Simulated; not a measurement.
# BH3OSi: composite energy at a relaxed geometry, by script

Wanted for BH3OSi: a composite energy at a relaxed geometry.

Program: the Python package of the program. The levels of theory stand in the script. These are calculated values, not measurements.

### 1 The system

Bond lengths: B1–O2 1.405 Å, B1–Si3 1.956 Å, O2–Si3 1.673 Å, B1–H4 1.157 Å, Si3–H5 1.494 Å, Si3–H6 1.485 Å. Angles: B1–O2–Si3 78.4°, O2–B1–Si3 56.9°, O2–B1–H4 151.1°, Si3–B1–H4 131.5°, B1–Si3–O2 44.7°, B1–Si3–H5 117.1°, B1–Si3–H6 120.0°, O2–Si3–H5 109.5°, O2–Si3–H6 109.6°, H5–Si3–H6 122.9°.

bh3osi.xyz, read by the script:

```xyz
6

B    -0.82980   -0.70840   -0.55660
O     0.36680   -1.14090    0.03980
Si    0.49800    0.52100    0.18570
H    -1.98510   -0.65960   -0.59040
H     1.55570    1.02150   -0.74370
H     0.43650    0.90230    1.61910
```

### 2 The code

Contents of composite_bh3osi.py:

```python
# -*- coding: utf-8 -*-
"""A composite energy for BH3OSi: DFT geometry, MP2 basis limit, coupled-cluster correction."""

import itertools

import dft as az
from ase.data import atomic_numbers, covalent_radii
import numpy as np

SETTINGS = {
    "basis": "def2-SVP",
    "xc": "B3LYP",
}


def main():
    geometry = az.Crystal.molecule_from_extxyz("bh3osi.xyz")

    calc = geometry.calculation().basis(gaussian=SETTINGS["basis"]).functional(SETTINGS["xc"])
    symbols = [site.symbol for site in geometry.cartesian_sites]
    start = np.array([site.position_ang for site in geometry.cartesian_sites], dtype=float)
    report = calc.relax(force_tolerance=0.01).run(threads=1).report
    end = np.array(report["positions_ang"])
    # pairs closer than 1.2 times the sum of covalent radii, before or after
    radius = [covalent_radii[atomic_numbers[s]] for s in symbols]
    span = lambda where, i, j: np.linalg.norm(where[i] - where[j])
    bonded = [(i, j) for i, j in itertools.combinations(range(len(symbols)), 2) if min(span(start, i, j), span(end, i, j)) < 1.2 * (radius[i] + radius[j])]
    print("pair        before    after (A)")
    for i, j in bonded:
        print(f"{symbols[i]}{i}-{symbols[j]}{j}".ljust(10), f"{span(start, i, j):8.4f} {span(end, i, j):8.4f}")
    for first, second in list(itertools.combinations(bonded, 2)):
        shared = set(first) & set(second)
        if shared and symbols[(j := shared.pop())] != "H":
            i, k = sorted((set(first) | set(second)) - {j})
            u, v = end[i] - end[j], end[k] - end[j]
            angle = np.degrees(np.arccos(np.clip(u @ v / np.linalg.norm(u) / np.linalg.norm(v), -1, 1)))
            print(f"final angle {symbols[i]}{i}-{symbols[j]}{j}-{symbols[k]}{k}: {angle:.2f} deg")

    minimum = az.Crystal.molecule()
    for symbol, place in zip(symbols, end):
        minimum = minimum.atom(symbol, place.tolist())
    at_minimum = minimum.calculation()
    # MP2 extrapolated to the basis limit, plus the small-basis difference CCSD(T) - MP2
    level = lambda method, basis: at_minimum.basis(gaussian=basis).correlation(method).run(threads=1).report
    small, large, cluster = level("mp2", "cc-pVDZ"), level("mp2", "cc-pVTZ"), level("ccsd_t", "cc-pVDZ")
    corr = lambda each: (each["free_energy_ev"] - each["reference_energy_ev"]) / 27.211386246
    mp2_limit = (27 * corr(large) - 8 * corr(small)) / 19
    pieces = {"HF / cc-pVTZ": large["reference_energy_ev"] / 27.211386246, "MP2 correlation, DZ-TZ limit": mp2_limit, "CCSD(T) - MP2 / cc-pVDZ": corr(cluster) - corr(small)}
    for name, value in pieces.items():
        print(f"{name:32s} {value:14.6f} Ha")
    print(f"{'sum':32s} {sum(pieces.values()):14.6f} Ha")
    print("T1 diagnostic", round(cluster["correlation"]["coupled_cluster"]["t1_diagnostic"], 4))


if __name__ == "__main__":
    main()
```

### 3 What the engine is handed

The package turns the script's settings into the engine's input (first run):

```yaml
crystal:
  periodic: [false, false, false]
  atoms:
    - { symbol: B, position_ang: [-0.8298, -0.7084, -0.5566] }
    - { symbol: O, position_ang: [0.3668, -1.1409, 0.0398] }
    - { symbol: Si, position_ang: [0.498, 0.521, 0.1857] }
    - { symbol: H, position_ang: [-1.9851, -0.6596, -0.5904] }
    - { symbol: H, position_ang: [1.5557, 1.0215, -0.7437] }
    - { symbol: H, position_ang: [0.4365, 0.9023, 1.6191] }
basis:
  gaussian:
    orbitals: def2-SVP
hamiltonian:
  xc: b3lyp
relax:
  f_tol: 0.01
```

### 4 Launch

Started as:

```
$ python composite_bh3osi.py
```

Standard output:

```text
pair        before    after (A)
B0-O1        1.4052   1.3286
B0-Si2       1.9559   1.9235
B0-H3        1.1568   1.2004
O1-Si2       1.6734   1.8059
Si2-H4       1.4943   1.4867
Si2-H5       1.4845   1.4867
final angle O1-B0-Si2: 64.46 deg
final angle O1-B0-H3: 132.88 deg
final angle B0-O1-Si2: 73.95 deg
final angle Si2-B0-H3: 162.66 deg
final angle B0-Si2-O1: 41.59 deg
final angle B0-Si2-H4: 124.00 deg
final angle B0-Si2-H5: 123.83 deg
final angle O1-Si2-H4: 109.88 deg
final angle O1-Si2-H5: 109.87 deg
final angle H4-Si2-H5: 110.50 deg
HF / cc-pVTZ                        -390.278557 Ha
MP2 correlation, DZ-TZ limit          -0.492323 Ha
CCSD(T) - MP2 / cc-pVDZ               -0.042284 Ha
sum                                 -390.813165 Ha
T1 diagnostic 0.0192
```

It took 17 s on 1 thread of Arm Neoverse V2, shared host; peak memory 0.26 GiB.

### 5 How the relaxation of run 0 went

Step by step:

| step | E - E(step 1) (eV) | largest force component (eV/Å) |
| --- | --- | --- |
| 1 | 0.0000 | 3.0863 |
| 2 | -0.7746 | 1.6691 |
| 3 | -1.0514 | 0.9003 |
| 4 | -1.0436 | 0.5857 |
| 5 | -1.0932 | 0.1701 |
| 6 | -1.0951 | 0.0677 |
| 7 | -1.0955 | 0.0519 |
| 8 | -1.0954 | 0.1218 |
| 9 | -1.0956 | 0.0057 |

Step 1 is the start. Steps 4, 8 were tried and not accepted.

Before: Bond lengths: B1–O2 1.405 Å, B1–Si3 1.956 Å, O2–Si3 1.673 Å, B1–H4 1.157 Å, Si3–H5 1.494 Å, Si3–H6 1.485 Å. Angles: B1–O2–Si3 78.4°, O2–B1–Si3 56.9°, O2–B1–H4 151.1°, Si3–B1–H4 131.5°, B1–Si3–O2 44.7°, B1–Si3–H5 117.1°, B1–Si3–H6 120.0°, O2–Si3–H5 109.5°, O2–Si3–H6 109.6°, H5–Si3–H6 122.9°.

After: Bond lengths: B1–O2 1.329 Å, B1–Si3 1.924 Å, O2–Si3 1.806 Å, B1–H4 1.200 Å, Si3–H5 1.487 Å, Si3–H6 1.487 Å. Angles: B1–O2–Si3 74.0°, O2–B1–Si3 64.5°, O2–B1–H4 132.9°, Si3–B1–H4 162.7°, B1–Si3–O2 41.6°, B1–Si3–H5 124.0°, B1–Si3–H6 123.8°, O2–Si3–H5 109.9°, O2–Si3–H6 109.9°, H5–Si3–H6 110.5°.

Run 0 is this relaxation; the runs after it count from 1.

### 6 What each run gave

The 3 runs, in the order started:

| run | basis | method | energy (eV) | iterations in all | CPU time (s) |
| --- | --- | --- | --- | --- | --- |
| 1 | cc-pVDZ | mp2 | -10628.5249 | 12 | 0.36 |
| 2 | cc-pVTZ | mp2 | -10632.3961 | 11 | 1.3 |
| 3 | cc-pVDZ | ccsd_t | -10629.6755 | 18 | 1.1 |

### 7 What came out

```
        quantity           value
   T1 diagnostic          0.0192
composite energy  -390.813165 Ha
   runs compared               3
```

All 3 runs converged, in 11 to 18 cycles. A T1 diagnostic under about 0.02 supports a single-reference treatment, as here. Run 0: The relaxation took 6 moves; the largest shift is 0.385 Å, of atom 4 (H). Reading the output:
- The sum leaves out core correlation, relativity, the Hartree-Fock basis error and zero-point energy; a DZ-TZ extrapolation is rough.
- b3lyp holds the VWN-RPA fit, as in Gaussian; the form of ORCA and Turbomole is b3lyp5.
- Inner cores stay frozen, so this is valence correlation.
- For Al to Cl the sets with a tight d function, cc-pV(X+d)Z, are usual.
- An extrapolation from small basis sets is rough.
